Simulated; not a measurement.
System: K₃Sb (Fm-3m, No. 225; structure not from a measured cell). Method: PBE0 (PAW).

Run with plane-wave cutoff 460 eV, 6×6×6 k mesh, Fermi–Dirac smearing 0.01 eV, scalar-relativistic PAW data made under PBE.

Cell (relaxed with PBEsol):

```yaml
crystal:
  lattice:
    - [0.00000, 4.19442, 4.19442]
    - [4.19442, 0.00000, 4.19442]
    - [4.19442, 4.19442, 0.00000]
  atoms:
    - { symbol: K, position: [0.50000, 0.50000, 0.50000] }
    - { symbol: K, position: [0.75000, 0.75000, 0.75000] }
    - { symbol: K, position: [0.25000, 0.25000, 0.25000] }
    - { symbol: Sb, position: [0.00000, 0.00000, 0.00000] }
```

### Question
Give the computed band gap.

### Answer

- band gap: 2.04 eV (on the SCF k mesh)

Note: cell and atoms aren't relaxed at this level (pressure 0.5 GPa).

Spin–orbit coupling is not included; with these elements it can move the gap by several tenths of an eV or more.

Static lattice: no zero-point or thermal effects.

Cost on a shared machine: around 4 core-minutes (rough).
